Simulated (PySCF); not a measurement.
A species of formula C4H5O (doublet) has this rotational fingerprint, computed with PBE0-D3(BJ)/def2-SVP geometry optimisation, gas phase in PySCF 2.14.0:

```
Rotational constants : A = 26439, B = 2417, C = 2292 MHz
Dipole components    : |μa| = 0.62 D, |μb| = 0.69 D, |μc| = 1.27 D
Inertial defect      : -7.64 u·Å²
κ                    : -0.99
```

Task: Which candidate fits, each taken in the one conformer that was computed?
A. `O=C1[CH]CC1` [radical]
B. `[C:1]#[C:2][CH2:3][CH2:4][OH:5]` (doublet state) with C2–C3–C4–O5 -178°, C3–C4–O5–H -70°

Result: B. It is [C]#CCCO, a near-prolate asymmetric top. The candidates at the same level (rigid rotor, commonest isotopes):

```csv
SMILES,A (MHz),B (MHz),C (MHz),μa (D),μb (D),μc (D),Δ (u·Å²),point group,rotor
[C]#CCCO,26439,2417,2292,0.62,0.69,1.27,-7.64,–,near-prolate asymmetric top
O=C1[CH]CC1,12251,4890,3657,3.22,0.20,0.00,-6.41,Cs,asymmetric top
```

`O=C1[CH]CC1` has B 102 % too high. No structure here is proved a minimum.

Of two timed runs behind this (PBE0-D3(BJ)/def2-SVP geometry optimisation; inputs of 10 atoms), the shorter took 35 s of wall time and the longer 45 s, on one thread (processor not recorded).
